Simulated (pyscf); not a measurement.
# Concerted two-bond exchange: `[NH2][NH][GaH2]` → `[NH2][GaH][NH2]`

Gas phase, singlet surface, charge 0. Bonds broken: N1–N2, Ga3–H7. Bonds formed: N1–Ga3, N2–H7. Structures and frequencies: ωB97X-D3(BJ)/def2-SVP in PySCF. MP2 and CC: frozen core, UHF for open shells. ΔMP2 is the change of the MP2 total energy from the triple- to the quadruple-zeta basis.

Transition state (Å):

```xyz
8

N     -0.6771    -0.6702     1.1308
N      1.5746     0.7124     0.7083
Ga     0.3377    -0.2176    -0.4152
H     -0.2774    -1.3760     1.7479
H     -0.9626     0.1181     1.7102
H      1.8685     1.6856     0.4830
H      1.6250    -1.1981    -0.5630
H     -0.3730     0.4060    -1.6562
```

One imaginary mode, 723i cm⁻¹; descent along it reached the two sides named, in the forms told below.

```json
[
 {"bond": "N1–N2", "change": "breaks", "reactant side (Å)": "1.462", "saddle": "2.7", "product side": "3.1"},
 {"bond": "Ga3–H7", "change": "breaks", "reactant side (Å)": "1.558", "saddle": "1.625", "product side": "2.534"},
 {"bond": "N1–Ga3", "change": "forms", "reactant side (Å)": "2.116", "saddle": "1.904", "product side": "1.815"},
 {"bond": "N2–H7", "change": "forms", "reactant side (Å)": "2.9", "saddle": "2.295", "product side": "1.012"}
]
```

Electronic energies relative to the reactant's lowest minimum found (kJ/mol):

| level | barrier | reaction energy | reverse barrier |
|---|---|---|---|
| ωB97X-D3(BJ)/def2-TZVP | 344.7 | -211.9 | 556.6 |
| PBE/def2-TZVP | 269.5 | -199.6 | 469.1 |
| r²SCAN/def2-TZVP | 280.2 | -214.8 | 494.9 |
| B3LYP-D3(BJ)/def2-TZVP | 297.1 | -207.7 | 504.8 |
| PBE0-D3(BJ)/def2-TZVP | 323.4 | -206.6 | 530.0 |
| M06-2X/def2-TZVP | 344.2 | -225.1 | 569.3 |
| ωB97M-D3(BJ)/def2-TZVP | 335.6 | -211.2 | 546.8 |
| HF/def2-TZVP | 355.6 | -219.8 | 575.4 |
| MP2/def2-QZVPP | 394.8 | -237.7 | 632.5 |
| CCSD/def2-TZVPP | 328.8 | -222.8 | 551.7 |
| CCSD(T)/def2-TZVPP | 283.7 | -221.8 | 505.5 |
| CCSD(T)/def2-TZVPP + ΔMP2(QZVPP) | 284.4 | -225.5 | 509.9 |

With CCSD(T)/def2-TZVPP + ΔMP2(QZVPP) energies and thermal terms (ideal gas, 1 atm, RRHO with modes under 100 cm⁻¹ raised to 100, one conformer, R ln 2 for chiral ones without a mode under 150 cm⁻¹), in kJ/mol:

```json
[
 {"T (K)": "298", "ΔH‡": "266.1", "ΔG‡": "262.5", "ΔH": "-222.9", "ΔG": "-226.1"},
 {"T (K)": "600", "ΔH‡": "267.9", "ΔG‡": "258.0", "ΔH": "-219.8", "ΔG": "-230.7"},
 {"T (K)": "900", "ΔH‡": "268.3", "ΔG‡": "252.9", "ΔH": "-218.7", "ΔG": "-236.5"},
 {"T (K)": "1200", "ΔH‡": "267.7", "ΔG‡": "247.9", "ΔH": "-218.7", "ΔG": "-242.4"}
]
```

On the reactant side the descent ends in a point that may be a rotor saddle (no frequency run), 17.8 kJ/mol over the lowest minimum found and 326.9 kJ/mol under the saddle at ωB97X-D3(BJ)/def2-TZVP. What is counted as formed (Ga–N) is already present as a longer contact at this point, where the NH₂ nitrogen leans on gallium and closes a three-membered ring; in the lowest minimum the ring is open. At ωB97M-D3(BJ), and against the restricted saddle, the same reactants have a lower exit, to •HN–NH₂ + GaH₂•; this order may change at other levels or with a broken-symmetry saddle (no saddle counted: cutting one bond costs +291.6 kJ/mol at ωB97M-D3(BJ)/def2-TZVP, against +335.6 kJ/mol here). One saddle was located; it need not be the lowest between these sides. The saddle's closed-shell reference is unstable to symmetry breaking: a broken-symmetry singlet lies lower there, so the barriers are those of the restricted solution and not reliable heights of the true singlet surface. The CCSD(T) − MP2 part came from the unnamed code, without density fitting, on the same reference. The largest closed-shell T1 diagnostic is 0.066, which may signal static correlation. The frozen core leaves the outer d or s,p core shells of the metals and heavy elements correlated in the MP2 and CC values, and def2-TZVPP describes them poorly, which can shift differences by a few kcal/mol. Elements up to Kr have no core potential and no relativistic terms here.
